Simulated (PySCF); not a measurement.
# C2HS (SMILES [CH]=C=S): UB2PLYP/STO-3G

Aim: the vertical doublet–quartet gap of C2HS at UB2PLYP/STO-3G, from 2 runs. 

The results are computed with PySCF 2.14.0.

7 further runs of the same task are left out: 1 that didn't finish, 6 set aside as unsound or not needed.

## 1. Starting point

The species is C2HS (4 atoms), meant as a doublet with charge 0. As SMILES, `[CH]=C=S`. The shape is that of a GFN2-xTB optimisation.

Bond lengths: C1–C2 1.217 Å, C2–S3 1.627 Å, C1–H4 1.049 Å. Angles: C1–C2–S3 179.6°, C2–C1–H4 178.1°.

## 2. The energy at UB2PLYP/STO-3G

File start.xyz:

```xyz
4
C2HS
C     -0.332660     0.586060    -0.336580
C      0.202990    -0.370140     0.193190
S      0.912210    -1.646090     0.911530
H     -0.782530     1.430180    -0.768140
```

File run.py:

```python
from pyscf import gto, dft, mp

system = gto.Mole()
system.atom = 'start.xyz'
system.basis = 'sto-3g'
system.spin = 1
system.max_memory = 1860
system.verbose = 4
system.build()

mf = dft.UKS(system)
mf.xc = '0.53*HF + 0.47*B88, 0.73*LYP'
mf.grids.level = 5
mf.conv_tol = 1e-10
mf.kernel()
if not mf.converged:
    mf = mf.newton().run(mf.mo_coeff, mf.mo_occ)

pt = mp.MP2(mf, frozen=7).run()
e_tot = mf.e_tot + 0.27 * pt.e_corr
print('PT2 part  %.8f' % (0.27 * pt.e_corr))
print('E = %.10f Eh' % e_tot)
```

Launch:

```console
$ OMP_NUM_THREADS=1 python run.py
```

Standard output:

```text
PySCF version 2.14.0

[INPUT] num. atoms = 4
[INPUT] num. electrons = 29
[INPUT] charge = 0
[INPUT] spin (= nelec alpha-beta = 2S) = 1
[INPUT] symmetry False subgroup None
[INPUT] Mole.unit = angstrom
[INPUT] Symbol           X                Y                Z      unit          X                Y                Z       unit  Magmom
[INPUT]  1 C     -0.332660000000   0.586060000000  -0.336580000000 AA   -0.628636292598   1.107492892563  -0.636044019006 Bohr   0.0
[INPUT]  2 C      0.202990000000  -0.370140000000   0.193190000000 AA    0.383595506025  -0.699463227747   0.365076190005 Bohr   0.0
[INPUT]  3 S      0.912210000000  -1.646090000000   0.911530000000 AA    1.723827068089  -3.110659276385   1.722542054325 Bohr   0.0
[INPUT]  4 H     -0.782530000000   1.430180000000  -0.768140000000 AA   -1.478767384256   2.702648508830  -1.451574225323 Bohr   0.0

nuclear repulsion = 71.3356026416549
number of shells = 12
number of NR pGTOs = 60
number of NR cGTOs = 20
basis = sto-3g
ecp = {}

[... 35 lines left out ...]
WARN: beta  nocc = 14  HOMO -0.190133336390295 >= LUMO -0.190116770167592
[... 1 line left out ...]
WARN: HOMO -0.190116770167591 >= LUMO -0.190116770167592
[... 50 lines left out ...]
converged SCF energy = -469.201200177602  <S^2> = 0.79937774  2S+1 = 2.0487828
[... 1 line left out ...]
******** <class 'pyscf.mp.ump2.UMP2'> ********
nocc = (np.int64(8), np.int64(7)), nmo = (13, 13)
frozen orbitals 7
E(UMP2) = -469.400178353397  E_corr = -0.19897817579462
E(SCS-UMP2) = -469.399223398347  E_corr = -0.19802322074506
E_corr(same-spin) = -0.0470199117790209
E_corr(oppo-spin) = -0.151958264015599
PT2 part  -0.05372411
E = -469.2549242851 Eh
```

Run time: 5.4 s. Hardware: 1 thread of Arm Neoverse V1, shared host; peak memory 0.21 GiB.

## 3. The quartet

File calc.py:

```python
from pyscf import gto, dft, mp

mol = gto.M(
    atom='C -0.332660 0.586060 -0.336580; C 0.202990 -0.370140 0.193190; S 0.912210 -1.646090 0.911530; H -0.782530 1.430180 -0.768140',
    spin=3,
    max_memory=1860,
    verbose=3,
    basis='sto-3g',
)

mf = dft.UKS(mol)
mf.xc = '0.53*HF + 0.47*B88, 0.73*LYP'
mf.grids.level = 5
mf.conv_tol = 1e-10
mf.kernel()
if not mf.converged:
    mf = mf.newton().run(mf.mo_coeff, mf.mo_occ)

pt = mp.MP2(mf, frozen=7).run()
e_tot = mf.e_tot + 0.27 * pt.e_corr
print('PT2 part  %.8f' % (0.27 * pt.e_corr))
print(f'total energy: {e_tot:.8f} hartree')
```

Launch:

```console
$ OMP_NUM_THREADS=1 python calc.py
```

Standard output:

```text
WARN: HOMO 0.153896794604866 >= LUMO -0.190133336390295

WARN: HOMO 0.0672095974969684 >= LUMO 0.0249496508401463

WARN: HOMO 0.0227398985053355 >= LUMO 0.0223463914657831

WARN: HOMO 0.0289672244815284 >= LUMO 0.0236736750934481

WARN: HOMO 0.0279671752447486 >= LUMO 0.0282547015438426

converged SCF energy = -468.985104459408  <S^2> = 3.7992892  2S+1 = 4.0245691
E(UMP2) = -469.12719569482  E_corr = -0.14209123541162
E(SCS-UMP2) = -469.1198972963  E_corr = -0.13479283689159
PT2 part  -0.03836463
total energy: -469.02346909 hartree
```

Run time: 9.6 s. Hardware: 1 thread of Arm Neoverse V1, shared host; peak memory 0.21 GiB.

## 4. Results

Level: UB2PLYP/STO-3G, 7 core orbitals frozen.

```
                                                         quantity          value
                                            doublet: total energy  -469.25492 Eh
                                doublet: dipole moment (SCF part)         0.19 D
doublet: HOMO energy (SCF part's orbitals) (highest over α and β)       -4.47 eV
 doublet: LUMO energy (SCF part's orbitals) (lowest over α and β)        0.99 eV
                                                    doublet: ⟨S²⟩          0.799
                                            quartet: total energy  -469.02347 Eh
                                quartet: dipole moment (SCF part)         0.31 D
quartet: HOMO energy (SCF part's orbitals) (highest over α and β)        0.62 eV
 quartet: LUMO energy (SCF part's orbitals) (lowest over α and β)        0.89 eV
                                                    quartet: ⟨S²⟩          3.799
                 vertical energy of the quartet above the doublet       6.298 eV
```

**Reading.** At this shape the quartet lies 6.30 eV (145 kcal/mol) above the doublet. In a minimal basis such a difference can be off by several eV, whatever the method. Mulliken charges (quartet) run from -0.28 on C2 to +0.27 on S3; they depend strongly on the basis.
